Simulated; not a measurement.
We consider rock-salt CdO, described by r²SCANh (plane waves, PAW).

Run with plane-wave cutoff 600 eV, 8×8×8 k mesh, scalar-relativistic PAW data made under PBE.

Computed at the level's own relaxed cell.

Elastic tensor (GPa, Voigt notation, ions relaxed):

```
  228.1   116.3   116.3     0.0     0.0     0.0
  116.3   228.1   116.3     0.0     0.0     0.0
  116.3   116.3   228.1     0.0     0.0     0.0
    0.0     0.0     0.0    55.7     0.0     0.0
    0.0     0.0     0.0     0.0    55.7     0.0
    0.0     0.0     0.0     0.0     0.0    55.7
```

**Question.** Work out the Voigt, Reuss and Hill averages of the bulk and shear moduli, Young's modulus and Poisson's ratio from the printed constants.

**Answer.** K_V = [C11 + C22 + C33 + 2(C12 + C13 + C23)]/9 = [684.3 + 2 × 348.9]/9 = 153.6 GPa. G_V = [684.3 − 348.9 + 3 × 167.1]/15 = 55.8 GPa. From the compliances S = C⁻¹, K_R = 153.6 and G_R = 55.8 GPa. Hill means: K = 153.6, G = 55.8 GPa. E = 9KG/(3K + G) = 149 GPa, ν = (3K − 2G)/(6K + 2G) = 0.34, K/G = 2.75.

Static lattice: no zero-point or thermal effects.
